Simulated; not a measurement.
**Nudged elastic band run: BClFH2**

Input:

```yaml
crystal:
  periodic: [false, false, false]
  atoms:
    - { symbol: B, position_ang: [-0.057409, 0.0, -0.2515] }
    - { symbol: H, position_ang: [-0.040895, 0.0, 1.863597] }
    - { symbol: H, position_ang: [1.027187, 0.0, -0.74761] }
    - { symbol: Cl, position_ang: [-1.551338, 0.0, -1.073882] }
    - { symbol: F, position_ang: [0.042154, 0.0, 2.784395] }
magnetization:
  spin_polarized: true
  initial_magnetization: 1
basis:
  gaussian: { orbitals: def2-SVP }
hamiltonian:
  xc: { name: BHLYP }
neb:
  order_check: false
  images: 5
  f_tol: 0.05
  max_iterations: 60
  final_atoms:
    - { symbol: B, position_ang: [-0.02253903, 0.32800738, -0.27960599] }
    - { symbol: H, position_ang: [0.00629286, 0.47776721, 2.23878525] }
    - { symbol: H, position_ang: [1.01323423, -0.21304228, -0.52342697] }
    - { symbol: Cl, position_ang: [-1.55237484, -0.17708854, -0.89283473] }
    - { symbol: F, position_ang: [-0.02491422, -0.41564376, 2.03208243] }
  initial_path:
    images:
      - { positions_ang: [[-0.057409, 0.0, -0.2515], [-0.040895, 0.0, 1.863597], [1.027187, 0.0, -0.74761], [-1.551338, 0.0, -1.073882], [0.042154, 0.0, 2.784395]] }
      - { positions_ang: [[-0.03733854, 0.0, -0.16745346], [-0.02894292, 0.0, 1.72260409], [1.03030034, 0.0, -0.69465341], [-1.56852855, 0.0, -1.02862727], [0.02420868, 0.0, 2.74313006]] }
      - { positions_ang: [[-0.01726808, 0.0, -0.08340693], [-0.01699085, 0.0, 1.58161117], [1.03341368, 0.0, -0.64169683], [-1.58571911, 0.0, -0.98337253], [0.00626335, 0.0, 2.70186512]] }
      - { positions_ang: [[0.00280238, 0.0, 0.00063961], [-0.00503877, 0.0, 1.44061826], [1.03652702, 0.0, -0.58874024], [-1.60290966, 0.0, -0.9381178], [-0.01168197, 0.0, 2.66060017]] }
      - { positions_ang: [[-0.00564475, 0.10933579, -0.09277559], [-0.00126156, 0.15925574, 1.70667393], [1.02876276, -0.07101409, -0.56696915], [-1.58606472, -0.05902951, -0.92302344], [-0.01609272, -0.13854792, 2.45109426]] }
      - { positions_ang: [[-0.01409189, 0.21867159, -0.18619079], [0.00251565, 0.31851147, 1.97272959], [1.0209985, -0.14202819, -0.54519806], [-1.56921978, -0.11805903, -0.90792909], [-0.02050347, -0.27709584, 2.24158835]] }
      - { positions_ang: [[-0.02253903, 0.32800738, -0.27960599], [0.00629286, 0.47776721, 2.23878525], [1.01323423, -0.21304228, -0.52342697], [-1.55237484, -0.17708854, -0.89283473], [-0.02491422, -0.41564376, 2.03208243]] }
```

Launched with:

```bash
$ dft run input.yaml --threads 2 --pin off --max-ram 3072MiB --backend cpu --events-out ev --progress --plain --runs-dir out
```

Output, in part (warnings, iteration lines, the closing report on the highest movable image, with atoms numbered from 0):

```
NEB end point (image 0): max|allowed force component| = 2.226e-2 eV/Å (the criterion of neb.relax_end_points is 1.000e-2)
NEB end point (image 6): max|allowed force component| = 2.971e-2 eV/Å (the criterion of neb.relax_end_points is 1.000e-2)
NEB iter   1: max|band force component| = 4.180e1 eV/Å  barrier→ = 4.5870 eV  barrier← = 4.6168 eV  Δτ_max = 0.1887 Å  (225 SCF iters)
NEB iter   2: max|band force component| = 3.034e0 eV/Å  barrier→ = 0.8484 eV  barrier← = 0.8781 eV  Δτ_max = 0.1912 Å  (203 SCF iters)
NEB iter   3: max|band force component| = 2.668e0 eV/Å  barrier→ = 0.4041 eV  barrier← = 0.4339 eV  Δτ_max = 0.2000 Å  (187 SCF iters)
NEB iter   4: max|band force component| = 1.179e1 eV/Å  barrier→ = 1.2187 eV  barrier← = 1.2484 eV  Δτ_max = 0.1015 Å  (187 SCF iters)
NEB iter   5: max|band force component| = 4.394e0 eV/Å  barrier→ = 0.3008 eV  barrier← = 0.3305 eV  Δτ_max = 0.1948 Å  (184 SCF iters)
NEB iter   6: max|band force component| = 1.244e0 eV/Å  barrier→ = 0.0501 eV  barrier← = 0.0799 eV  Δτ_max = 0.1412 Å  (186 SCF iters)
NEB iter   7: max|band force component| = 5.089e0 eV/Å  barrier→ = 0.5078 eV  barrier← = 0.5376 eV  Δτ_max = 0.0721 Å  (187 SCF iters)
NEB iter   8: max|band force component| = 1.066e0 eV/Å  barrier→ = 0.0000 eV  barrier← = 0.0298 eV  Δτ_max = 0.1401 Å  (188 SCF iters)
NEB iter   9: max|band force component| = 6.455e-1 eV/Å  barrier→ = 0.0000 eV  barrier← = 0.0298 eV  Δτ_max = 0.1381 Å  (183 SCF iters)
NEB iter  10: max|band force component| = 1.169e0 eV/Å  barrier→ = 0.0200 eV  barrier← = 0.0498 eV  Δτ_max = 0.0719 Å  (173 SCF iters)
NEB iter  11: max|band force component| = 6.404e-2 eV/Å  barrier→ = -0.0029 eV  barrier← = 0.0268 eV  CI = image 1  Δτ_max = 0.0740 Å  (194 SCF iters)
NEB iter  12: max|band force component| = 6.824e-2 eV/Å  barrier→ = -0.0008 eV  barrier← = 0.0289 eV  CI = image 1  Δτ_max = 0.0377 Å  (194 SCF iters)
NEB iter  13: max|band force component| = 4.037e-2 eV/Å  barrier→ = -0.0003 eV  barrier← = 0.0295 eV  CI = image 1  Δτ_max = 0.0000 Å  (352 SCF iters)
Total energy: -15938.80962120 eV, -585.7404498660 hartree
Atom 0 at    -0.060349     0.016434    -0.250765 Å, force     0.032569     0.003264     0.033700 eV/Å
Atom 1 at    -0.054396     0.052453     1.865089 Å, force     0.008361     0.005470     0.011572 eV/Å
Atom 2 at     1.028146    -0.028131    -0.736399 Å, force     0.001964    -0.001966    -0.002090 eV/Å
Atom 3 at    -1.547748    -0.003909    -1.081640 Å, force    -0.040084    -0.002535    -0.030387 eV/Å
Atom 4 at     0.054046    -0.036847     2.778716 Å, force    -0.002810    -0.004233    -0.012795 eV/Å
Dipole moment:    -0.031683     0.027293    -0.617450 e Å
```

The run converged. The highest image is an end point: on this band no image between the ends rises above it.

Final band:

| image | path coordinate (Å) | energy (kJ/mol) |
| --- | --- | --- |
| 0 | 0.00 | 0.0 |
| 1 | 0.07 | 0.0 |
| 2 | 0.33 | -0.6 |
| 3 | 0.58 | -1.3 |
| 4 | 0.83 | -2.0 |
| 5 | 1.08 | -2.6 |
| 6 | 1.34 | -2.9 |

Time of the run: 64 s on 2 threads of Arm Neoverse V2, with other jobs on the host, peak memory 0.12 GiB.
